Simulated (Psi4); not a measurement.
# C2H (SMILES [C]#C): UX3LYP/6-311G(2df,2pd) (Cholesky decomposition), part 2 of 2

Psi4 1.11. Earlier steps stand in the parts before.

## 3. The distorted shape at the same level

File c2h.json:

```json
{
  "schema_name": "qcschema_input",
  "schema_version": 1,
  "molecule": {
    "schema_name": "qcschema_molecule",
    "schema_version": 2,
    "symbols": ["C", "C", "H"],
    "geometry": [1.59170687, 2.26561722, 1.12676054, 0.38379393, 0.54634439, 0.27317125, -1.11758403, -1.59077145, -0.7914173],
    "molecular_charge": 0,
    "molecular_multiplicity": 2,
    "fix_symmetry": "c1",
    "fix_com": true,
    "fix_orientation": true
  },
  "driver": "energy",
  "model": {
    "method": "x3lyp",
    "basis": "6-311G(2df,2pd)"
  },
  "keywords": {
    "reference": "uks",
    "scf_type": "cd",
    "scf_properties": ["WIBERG_LOWDIN_INDICES", "LOWDIN_CHARGES", "DIPOLE", "ESP_AT_NUCLEI", "QUADRUPOLE"]
  }
}
```

Started as:

```console
$ psi4 --qcschema c2h.json -n 1 --memory 1600MB
```

stdout:

```text
Psi4 1.11 release

   => Loading Basis Set <=

    Name: 6-311G(2DF,2PD)
    Role: ORBITAL
    Keyword: BASIS

         ---------------------------------------------------------
                                   SCF
                              UKS Reference
                        1 Threads,   1525 MiB Core
         ---------------------------------------------------------

  ==> Geometry <==

    Molecular point group: c1
    Full point group: C1

    Geometry (in Bohr), charge = 0, multiplicity = 2:

       Center              X                  Y                   Z               Mass
    ------------   -----------------  -----------------  -----------------  -----------------
         C            1.591706870000     2.265617220000     1.126760540000    12.000000000000
         C            0.383793930000     0.546344390000     0.273171250000    12.000000000000
         H           -1.117584030000    -1.590771450000    -0.791417300000     1.007825032230

  Running in c1 symmetry.

  Rotational constants: A = 2874160.85523  B =      0.51052  C =      0.51052 [cm^-1]
  Rotational constants: A = 86165174747.63039  B =  15304.92393  C =  15304.92121 [MHz]
  Nuclear repulsion =   19.179919326794970

  Charge       = 0
  Multiplicity = 2
  Electrons    = 13
  Nalpha       = 7
  Nbeta        = 6

  ==> Algorithm <==

  SCF Algorithm Type is CD.
  DIIS enabled.
  MOM disabled.
  Fractional occupation disabled.
  Guess Type is SAD.
  Energy threshold   = 1.00e-06
  Density threshold  = 1.00e-06
  Integral threshold = 1.00e-12

  ==> Primary Basis <==

  Basis Set: 6-311G(2DF,2PD)
    Blend: 6-311G(2DF,2PD)
    Number of shells: 26
    Number of basis functions: 74
    Number of Cartesian functions: 85
    Spherical Harmonics?: true
    Max angular momentum: 3

  ==> DFT Potential <==

   => LibXC <=

    Version 7.1.2

   => Composite Functional: X3LYP <=

    X3LYP Hyb-GGA Exchange-Correlation Functional

    Deriv               =              1
    GGA                 =           TRUE
    Meta                =          FALSE

    Exchange Hybrid     =           TRUE
    MP2 Hybrid          =          FALSE

   => Exchange Functionals <=

    0.0730   Slater exchange
    0.5424         Becke 88

   => Exact (HF) Exchange <=

    0.2180               HF

   => Correlation Functionals <=

    0.1290   Vosko, Wilk & Nusair (VWN5_RPA)
    0.8710   Lee, Yang & Parr

   => LibXC Density Thresholds  <==

    XC_HYB_GGA_XC_X3LYP:  1.00E-15

   => Molecular Quadrature <=

    Radial Scheme          =       TREUTLER
    Pruning Scheme         =           NONE
    Nuclear Scheme         =       TREUTLER

    Blocking Scheme        =         OCTREE
    BS radius alpha        =              1
    Pruning alpha          =              1
    Radial Points          =             75
    Spherical Points       =            302
    Total Points           =          65322
    Total Blocks           =            538
    Max Points             =            254
    Max Functions          =             74
    Weights Tolerance      =       1.00E-15

  ==> Integral Setup <==

  ==> CDJK: Cholesky-decomposed J/K Matrices <==

    J tasked:                     Yes
    K tasked:                     Yes
    wK tasked:                     No
    Integrals threads:              1
    Memory [MiB]:                1013
    Algorithm:                   Core
    Integral Cache:              NONE
    Schwarz Cutoff:             1E-12
    Cholesky tolerance:      1.00E-04
    No. Cholesky vectors:         341

  Cached 100.0% of DFT collocation blocks in 0.128 [GiB].

  Minimum eigenvalue in the overlap matrix is 5.3297131970E-04.
  Reciprocal condition number of the overlap matrix is 1.2997436890E-04.
    Using symmetric orthogonalization.

  ==> Pre-Iterations <==

  SCF Guess: Superposition of Atomic Densities via on-the-fly atomic UHF (no occupation information).

   -------------------------
    Irrep   Nso     Nmo
   -------------------------
     A         74      74
   -------------------------
    Total      74      74
   -------------------------

  ==> Iterations <==

                        Total Energy        Delta E     RMS |[F,P]|

   @UKS iter SAD:   -75.95030600539590   -7.59503e+01   0.00000e+00
   @UKS iter   1:   -76.33815198979651   -3.87846e-01   8.04296e-03 ADIIS/DIIS
   @UKS iter   2:   -76.24188253124748    9.62695e-02   9.21540e-03 ADIIS/DIIS
   @UKS iter   3:   -76.51103080609063   -2.69148e-01   2.57488e-03 ADIIS/DIIS
   @UKS iter   4:   -76.52706370231041   -1.60329e-02   9.76209e-04 ADIIS/DIIS
   @UKS iter   5:   -76.53006146620864   -2.99776e-03   9.37839e-05 DIIS
   @UKS iter   6:   -76.53015174050691   -9.02743e-05   5.11289e-05 DIIS
   @UKS iter   7:   -76.53021315583425   -6.14153e-05   2.37360e-05 DIIS
   @UKS iter   8:   -76.53022790287720   -1.47470e-05   4.91982e-06 DIIS
   @UKS iter   9:   -76.53022813033867   -2.27461e-07   1.43842e-06 DIIS
   @UKS iter  10:   -76.53022817333438   -4.29957e-08   4.35905e-07 DIIS
  Energy and wave function converged.

  ==> Post-Iterations <==

   Electrons on quadrature grid:
      Nalpha   =    7.0000001634 ; deviation = 1.634e-07
      Nbeta    =    6.0000001529 ; deviation = 1.529e-07
      Ntotal   =   13.0000003162 ; deviation = 3.162e-07

   @Spin Contamination Metric:   2.470385532E-02
   @S^2 Expected:                7.500000000E-01
   @S^2 Observed:                7.747038553E-01
   @S   Expected:                5.000000000E-01
   @S   Observed:                5.000000000E-01

    Orbital Energies [Eh]
    ---------------------

    Alpha Occupied:

       1A    -10.253254     2A    -10.238012     3A     -0.775843
       4A     -0.476635     5A     -0.394530     6A     -0.314662
       7A     -0.314661

    Alpha Virtual:

       8A     -0.044044     9A      0.032307    10A      0.032307
      11A      0.194197    12A      0.284436    13A      0.373415
      14A      0.373418    15A      0.441636    16A      0.464948
      17A      0.464955    18A      0.564059    19A      0.587541
      20A      0.587545    21A      0.635539    22A      0.635546
      23A      0.646114    24A      0.810383    25A      0.887867
      26A      0.887879    27A      0.930953    28A      0.930958
      29A      1.087205    30A      1.254403    31A      1.254405
      32A      1.299270    33A      1.759611    34A      2.394657
      35A      2.515444    36A      2.539396    37A      2.539398
      38A      2.550968    39A      2.550986    40A      2.653582
      41A      2.653594    42A      2.717190    43A      2.717193
      44A      2.750469    45A      2.750471    46A      2.849878
      47A      3.016803    48A      3.016807    49A      3.064603
      50A      3.064617    51A      3.146245    52A      3.229345
      53A      3.229350    54A      3.238178    55A      3.238184
      56A      3.279379    57A      3.279381    58A      3.296181
      59A      3.296188    60A      3.405366    61A      3.796151
      62A      3.796154    63A      3.804785    64A      3.804834
      65A      3.867841    66A      4.008399    67A      4.008404
      68A      4.256324    69A      5.020028    70A      5.167172
      71A      5.167208    72A      6.080515    73A     23.193496
      74A     25.213631

    Beta Occupied:

       1A    -10.238752     2A    -10.231344     3A     -0.754151
       4A     -0.460980     5A     -0.301827     6A     -0.301826

    Beta Virtual:

       7A     -0.191384     8A     -0.036662     9A      0.053589
      10A      0.053589    11A      0.200127    12A      0.312239
      13A      0.376805    14A      0.376810    15A      0.471419
      16A      0.479037    17A      0.479042    18A      0.572272
      19A      0.591181    20A      0.591185    21A      0.641336
      22A      0.641337    23A      0.678581    24A      0.827298
      25A      0.897148    26A      0.897161    27A      0.957700
      28A      0.957703    29A      1.102981    30A      1.267233
      31A      1.267236    32A      1.342619    33A      1.767769
      34A      2.415901    35A      2.533212    36A      2.549786
      37A      2.549789    38A      2.562908    39A      2.562926
      40A      2.661276    41A      2.661289    42A      2.741167
      43A      2.741169    44A      2.762814    45A      2.762818
      46A      2.864934    47A      3.028282    48A      3.028285
      49A      3.074316    50A      3.074330    51A      3.231568
      52A      3.245051    53A      3.245059    54A      3.261863
      55A      3.261868    56A      3.316050    57A      3.316058
      58A      3.336266    59A      3.336267    60A      3.434133
      61A      3.813659    62A      3.813661    63A      3.819287
      64A      3.819337    65A      3.923731    66A      4.034907
      67A      4.034914    68A      4.279121    69A      5.049461
      70A      5.191870    71A      5.191905    72A      6.109738
      73A     23.205366    74A     25.227951

    Final Occupation by Irrep:
              A
    DOCC [     6 ]
    SOCC [     1 ]
    NA   [     7 ]
    NB   [     6 ]

  @UKS Final Energy:   -76.53022817333438

   => Energetics <=

    Nuclear Repulsion Energy =             19.1799193267949697
    One-Electron Energy =                -140.1384691780735352
    Two-Electron Energy =                  53.0852114895445624
    DFT Exchange-Correlation Energy =      -8.6568898116003741
    Empirical Dispersion Energy =           0.0000000000000000
    VV10 Nonlocal Energy =                  0.0000000000000000
    Total Energy =                        -76.5302281733343790

  UHF NO Occupations:
  HONO-2 :    5  A 1.9943873
  HONO-1 :    6  A 1.9943872
  HONO-0 :    7  A 1.0000000
  LUNO+0 :    8  A 0.0056128
  LUNO+1 :    9  A 0.0056127
  LUNO+2 :   10  A 0.0009951
  LUNO+3 :   11  A 0.0001629

Computation Completed

Properties will be evaluated at   0.000000,   0.000000,   0.000000 [a0]

Properties computed using the SCF density matrix

 Electrostatic potentials at the nuclear coordinates:
 ---------------------------------------------
   Center     Electrostatic Potential (a.u.)
 ---------------------------------------------
    1  C           -14.736313322998
    2  C           -14.734413335466
    3  H            -0.916933519642
 ---------------------------------------------

 Multipole Moments:

 ------------------------------------------------------------------------------------
     Multipole            Electronic (a.u.)      Nuclear  (a.u.)        Total (a.u.)
 ------------------------------------------------------------------------------------

 L = 1.  Multiply by 2.5417464519 to convert [e a0] to [Debye]
 Dipole X            :        -11.0037182           10.7354208           -0.2682974
 Dipole Y            :        -15.6628888           15.2809982           -0.3818906
 Dipole Z            :         -7.7979402            7.6081734           -0.1897668
 Magnitude           :                                                    0.5038208

 L = 2.  Multiply by 1.3450342976 to convert [e a0^2] to [Debye ang]
 Quadrupole XX       :        -26.1704434           17.3339653           -8.8364781
 Quadrupole XY       :        -23.3772857           24.6731137            1.2958280
 Quadrupole XZ       :        -11.6287919           12.2743591            0.6455672
 Quadrupole YY       :        -43.0219467           35.1196353           -7.9023114
 Quadrupole YZ       :        -16.5523616           17.4712860            0.9189244
 Quadrupole ZZ       :        -17.9806479            8.6916124           -9.2890355
 Traceless XX        :          2.8872359           -3.0477724           -0.1605365
 Traceless YY        :        -13.9642674           14.7378976            0.7736302
 Traceless ZZ        :         11.0770315          -11.6901253           -0.6130938

 ------------------------------------------------------------------------------------
  Lowdin Charges: (a.u.)
   Center  Symbol    Alpha    Beta     Spin     Total
       1     C     3.49629  2.48888  1.00741  0.01482
       2     C     3.01027  3.07113 -0.06086 -0.08141
       3     H     0.49343  0.43999  0.05345  0.06658

  Total alpha =  7.00000, Total beta =  6.00000, Total charge =  0.00000

  Wiberg Bond Indices using Orthogonal Lowdin Orbitals:

  Total Bond Index:
  Irrep: 1 Size: 3 x 3

                 1                   2                   3

    1     0.00000000000000     3.31889603119180     0.15077031802526
    2     3.31889603119180     0.00000000000000     0.91478605774435
    3     0.15077031802526     0.91478605774435     0.00000000000000

  Alpha Contribution:
  Irrep: 1 Size: 3 x 3

                 1                   2                   3

    1     0.00000000000000     1.73534142816435     0.06944605415672
    2     1.73534142816435     0.00000000000000     0.46754410812362
    3     0.06944605415672     0.46754410812362     0.00000000000000

  Beta Contribution:
  Irrep: 1 Size: 3 x 3

                 1                   2                   3

    1     0.00000000000000     1.58355460302745     0.08132426386854
    2     1.58355460302745     0.00000000000000     0.44724194962073
    3     0.08132426386854     0.44724194962073     0.00000000000000

  Atomic Valences:

 #  #
 Irrep: 1
      1:    3.469666349217054
      2:    4.233682088936146
      3:    1.065556375769607

	total time  =          5 seconds =       0.08 minutes

    Psi4 run time: 0:00:04.90
```

The result, in JSON:

```text
{
 "driver": "energy",
 "model": {
  "method": "x3lyp",
  "basis": "6-311G(2df,2pd)"
 },
 "success": true,
 "return_result": -76.53022817333438,
 "properties": {
  "calcinfo_nbasis": 74,
  "calcinfo_nmo": 74,
  "calcinfo_nalpha": 7,
  "calcinfo_nbeta": 6,
  "calcinfo_natom": 3,
  "nuclear_repulsion_energy": 19.17991932679497,
  "return_energy": -76.53022817333438,
  "scf_one_electron_energy": -140.13846917807354,
  "scf_two_electron_energy": 53.08521148954456,
  "scf_xc_energy": -8.656889811600374,
  "scf_dipole_moment": [-0.26829739383043183, -0.3818906301705276, -0.1897667528582776],
  "scf_total_energy": -76.53022817333438,
  "scf_iterations": 10
 }
}
```

It took 6.3 s on 1 thread of Intel Xeon Platinum 8275CL at 3.00GHz (Skylake/Cascade Lake), shared host; peak memory 0.35 GiB.

Atomic charges (e):

```
atom  Löwdin
  C1  +0.015
  C2  -0.081
  H3  +0.067
```

## 4. What came out

The summary covers parts 1 to 2.

At UX3LYP/6-311G(2df,2pd) (Cholesky decomposition):

| quantity | value |
| --- | --- |
| first shape: total energy | -76.59643 Eh |
| first shape: dipole moment | 0.77 D |
| first shape: HOMO energy (highest over α and β) | -8.31 eV |
| first shape: LUMO energy (lowest over α and β) | -5.19 eV |
| first shape: ⟨S²⟩ | 0.772 |
| distorted shape: total energy | -76.53023 Eh |
| distorted shape: dipole moment | 1.28 D |
| distorted shape: HOMO energy (highest over α and β) | -8.21 eV |
| distorted shape: LUMO energy (lowest over α and β) | -5.21 eV |
| distorted shape: ⟨S²⟩ | 0.775 |
| energy change with the C2–H3 bond stretched from 1.066 to 1.493 Å | 1.801 eV |

With the C2–H3 bond stretched from 1.066 to 1.493 Å the energy rises by 1.80 eV (174 kJ/mol). The first shape isn't relaxed at this level, so the change isn't measured from a minimum.
